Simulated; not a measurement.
**Nudged elastic band run: CH₅SSi**

Input file:

```yaml
crystal:
  periodic: [false, false, false]
  atoms:
    - { symbol: Si, position_ang: [-0.562268, 0.574272, -1.026849] }
    - { symbol: C, position_ang: [0.652867, 0.130287, 0.356381] }
    - { symbol: S, position_ang: [0.949964, -1.662988, 0.47753] }
    - { symbol: H, position_ang: [-1.845012, -0.176358, -0.83969] }
    - { symbol: H, position_ang: [-0.830824, 2.049503, -1.076878] }
    - { symbol: H, position_ang: [0.337579, 0.543681, 1.329813] }
    - { symbol: H, position_ang: [1.636741, 0.571744, 0.131015] }
    - { symbol: H, position_ang: [-0.339057, -2.030141, 0.648667] }
magnetization:
  spin_polarized: true
  initial_magnetization: 1
basis:
  gaussian: { orbitals: def2-SVP }
hamiltonian:
  xc: pbe0
neb:
  order_check: false
  images: 5
  f_tol: 0.03
  max_iterations: 60
  spring: 0.1
  final_atoms:
    - { symbol: Si, position_ang: [-0.78985442, 0.9797031, -0.52490688] }
    - { symbol: C, position_ang: [0.58496067, 0.23847509, 0.54648608] }
    - { symbol: S, position_ang: [0.97233308, -1.46669041, 0.01826619] }
    - { symbol: H, position_ang: [-2.03481222, 0.15591992, -0.38155431] }
    - { symbol: H, position_ang: [-0.3648785, 1.01442039, -1.95927415] }
    - { symbol: H, position_ang: [0.35653833, 0.27224559, 1.62202424] }
    - { symbol: H, position_ang: [1.51712773, 0.80485898, 0.39642925] }
    - { symbol: H, position_ang: [-0.24142467, -1.99893266, 0.28251857] }
  initial_path:
    images:
      - { positions_ang: [[-0.562268, 0.574272, -1.026849], [0.652867, 0.130287, 0.356381], [0.949964, -1.662988, 0.47753], [-1.845012, -0.176358, -0.83969], [-0.830824, 2.049503, -1.076878], [0.337579, 0.543681, 1.329813], [1.636741, 0.571744, 0.131015], [-0.339057, -2.030141, 0.648667]] }
      - { positions_ang: [[-0.63942154, 0.61331273, -0.93710604], [0.64416353, 0.1453111, 0.37097792], [0.93679226, -1.65265949, 0.44616064], [-1.82499839, -0.23879632, -0.87018375], [-0.76752781, 2.04861252, -1.13977224], [0.37510879, 0.51851311, 1.36556178], [1.61761368, 0.58218838, 0.11860214], [-0.34174053, -2.01648203, 0.64574856]] }
      - { positions_ang: [[-0.71657507, 0.65235346, -0.84736308], [0.63546005, 0.1603352, 0.38557484], [0.92362052, -1.64233098, 0.41479128], [-1.80498477, -0.30123463, -0.9006775], [-0.70423161, 2.04772203, -1.20266648], [0.41263858, 0.49334521, 1.40131055], [1.59848635, 0.59263276, 0.10618928], [-0.34442405, -2.00282306, 0.64283011]] }
      - { positions_ang: [[-0.79372861, 0.69139419, -0.75762012], [0.62675658, 0.1753593, 0.40017177], [0.91044878, -1.63200247, 0.38342192], [-1.78497116, -0.36367295, -0.93117126], [-0.64093542, 2.04683155, -1.26556072], [0.45016837, 0.46817732, 1.43705933], [1.57935903, 0.60307715, 0.09377642], [-0.34710758, -1.98916408, 0.63991167]] }
      - { positions_ang: [[-0.79243721, 0.78749716, -0.68004904], [0.61282461, 0.19639789, 0.4489432], [0.93107688, -1.57689845, 0.26170334], [-1.86825151, -0.19047533, -0.74796561], [-0.54891644, 1.7026945, -1.49679853], [0.41895836, 0.40286674, 1.4987143], [1.55861526, 0.67033776, 0.1946607], [-0.31187994, -1.99242027, 0.52078064]] }
      - { positions_ang: [[-0.79114582, 0.88360013, -0.60247796], [0.59889264, 0.21743649, 0.49771464], [0.95170498, -1.52179443, 0.13998477], [-1.95153186, -0.0172777, -0.56475996], [-0.45689747, 1.35855744, -1.72803634], [0.38774835, 0.33755617, 1.56036927], [1.53787149, 0.73759837, 0.29554497], [-0.2766523, -1.99567647, 0.4016496]] }
      - { positions_ang: [[-0.78985442, 0.9797031, -0.52490688], [0.58496067, 0.23847509, 0.54648608], [0.97233308, -1.46669041, 0.01826619], [-2.03481222, 0.15591992, -0.38155431], [-0.3648785, 1.01442039, -1.95927415], [0.35653833, 0.27224559, 1.62202424], [1.51712773, 0.80485898, 0.39642925], [-0.24142467, -1.99893266, 0.28251857]] }
```

Command:

```bash
$ dft run input.yaml --threads 2 --pin off --max-ram 3072MiB --backend cpu --events-out ev --progress --plain --runs-dir out
```

Output, in part (warnings, iteration lines, the closing report on the highest movable image, with atoms numbered from 0):

```
NEB end point (image 0): max|allowed force component| = 2.859e-3 eV/Å (the criterion of neb.relax_end_points is 1.000e-2)
NEB end point (image 6): max|allowed force component| = 1.264e-2 eV/Å (the criterion of neb.relax_end_points is 1.000e-2)
NEB iter   1: max|band force component| = 6.135e0 eV/Å  barrier→ = 1.0179 eV  barrier← = 1.0774 eV  Δτ_max = 0.1984 Å  (190 SCF iters)
NEB iter   2: max|band force component| = 2.627e0 eV/Å  barrier→ = 0.3110 eV  barrier← = 0.3705 eV  Δτ_max = 0.1974 Å  (149 SCF iters)
NEB iter   3: max|band force component| = 6.990e-1 eV/Å  barrier→ = 0.2277 eV  barrier← = 0.2872 eV  Δτ_max = 0.1196 Å  (150 SCF iters)
NEB iter   4: max|band force component| = 4.945e-1 eV/Å  barrier→ = 0.1962 eV  barrier← = 0.2557 eV  CI = image 2  Δτ_max = 0.1862 Å  (143 SCF iters)
NEB iter   5: max|band force component| = 5.489e-1 eV/Å  barrier→ = 0.2537 eV  barrier← = 0.3132 eV  CI = image 2  Δτ_max = 0.1950 Å  (141 SCF iters)
NEB iter   6: max|band force component| = 1.758e-1 eV/Å  barrier→ = 0.2962 eV  barrier← = 0.3557 eV  CI = image 2  Δτ_max = 0.0358 Å  (140 SCF iters)
NEB iter   7: max|band force component| = 7.165e-2 eV/Å  barrier→ = 0.2915 eV  barrier← = 0.3511 eV  CI = image 2  Δτ_max = 0.0320 Å  (136 SCF iters)
NEB iter   8: max|band force component| = 2.227e-2 eV/Å  barrier→ = 0.2906 eV  barrier← = 0.3501 eV  CI = image 2  Δτ_max = 0.0588 Å  (135 SCF iters)
NEB iter   9: max|band force component| = 1.271e-1 eV/Å  barrier→ = 0.2895 eV  barrier← = 0.3491 eV  CI = image 2  Δτ_max = 0.1135 Å  (27 SCF iters)
NEB iter  10: max|band force component| = 4.657e-2 eV/Å  barrier→ = 0.2888 eV  barrier← = 0.3483 eV  CI = image 2  Δτ_max = 0.0391 Å  (138 SCF iters)
NEB iter  11: max|band force component| = 3.143e-2 eV/Å  barrier→ = 0.2882 eV  barrier← = 0.3477 eV  CI = image 2  Δτ_max = 0.0179 Å  (136 SCF iters)
NEB iter  12: max|band force component| = 1.308e-2 eV/Å  barrier→ = 0.2880 eV  barrier← = 0.3475 eV  CI = image 2  Δτ_max = 0.0000 Å  (265 SCF iters)
Total energy: -19814.47512031 eV, -728.1685299378 hartree
Atom 0 at    -0.766652     0.691078    -0.719397 Å, force     0.002493    -0.013727    -0.004056 eV/Å
Atom 1 at     0.559936     0.134111     0.494550 Å, force     0.002203     0.003112    -0.000303 eV/Å
Atom 2 at     1.153296    -1.587091     0.276659 Å, force     0.000852     0.003591    -0.001538 eV/Å
Atom 3 at    -2.168971     0.261576    -0.511147 Å, force    -0.003513     0.008861     0.005492 eV/Å
Atom 4 at    -0.434856     1.631360    -1.813525 Å, force     0.000031    -0.000521     0.000905 eV/Å
Atom 5 at     0.256309     0.296738     1.540296 Å, force    -0.004873     0.000949    -0.003082 eV/Å
Atom 6 at     1.449059     0.761950     0.324860 Å, force     0.000106    -0.003507     0.004645 eV/Å
Atom 7 at    -0.048130    -2.189723     0.407694 Å, force     0.002702     0.001242    -0.002063 eV/Å
Dipole moment:    -0.145697     0.136210     0.119635 e Å
```

It converged. The band force fell under the threshold earlier too, but the program's further tests of the path sent the band on. Another band between the same ends (5 images) ends at a top of the same energy, where a vibrational analysis finds 2 clearly imaginary modes.

Final band (atoms are numbered from 1 in the order of the input):

```
image  path coordinate (Å)  energy (eV)  height of Si1 over the plane of its neighbours (Å)
    0                 0.00        0.000                                                0.51
    1                 0.74        0.035                                                0.48
    2                 1.49        0.288                                                0.04
    3                 1.77        0.117                                               -0.27
    4                 2.05       -0.012                                               -0.44
    5                 2.31       -0.052                                               -0.51
    6                 2.56       -0.060                                               -0.53
```

Time of the run: 2 min on 2 threads of Arm Neoverse V1 (shared host), peak memory 0.19 GiB.
